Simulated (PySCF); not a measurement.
**1,1,2-trifluoroethane: bond dissociation enthalpies at several levels**

Structure: `FCC(F)F` (C2H3F3). Optimised structure (Å), atoms numbered from 1:
```
F     1.2750    0.4934   -1.1409
C     0.7228   -0.2439   -0.1364
C    -0.7041    0.1944    0.0904
F    -1.2618   -0.6335    1.0006
F    -0.7331    1.4476    0.5804
H     1.2889   -0.0970    0.7988
H     0.7327   -1.3128   -0.4050
H    -1.3025    0.1692   -0.8377
```

All levels share the PBE0-D3(BJ)/def2-SVP structures and the PBE0-D3(BJ)/def2-SVP thermal terms; only the single-point energies (PySCF) change. Values are bond dissociation enthalpies (298 K, kJ/mol).

At M06-2X/cc-pVTZ:
```jsonl
{"quantity": "C2–C3", "value": "394"}
{"quantity": "C2–H", "value": "420"}
{"quantity": "C3–H", "value": "423"}
{"quantity": "F1–C2", "value": "468"}
{"quantity": "C3–F4", "value": "501"}
```

Task: What does M06-2X/def2-TZVP give?

Result: C2–C3: 392 (change -2); C2–H: 418 (change -2); C3–H: 421 (change -2); F1–C2: 468 (change -1); C3–F4: 499 (change -2).

Note: the order of C2–H and C3–H is undecided: the gaps lie inside the method's error (some 10 kJ/mol, one structure a species).

Differences come from unrounded values, so a last digit can differ from that of the printed terms.

Time and hardware: of two timed runs behind this (inputs of 8 atoms), the shorter took 2.1 min of wall time and the longer 13 min, on one thread of Arm Neoverse V1. The hosts were shared, so the times are rough.
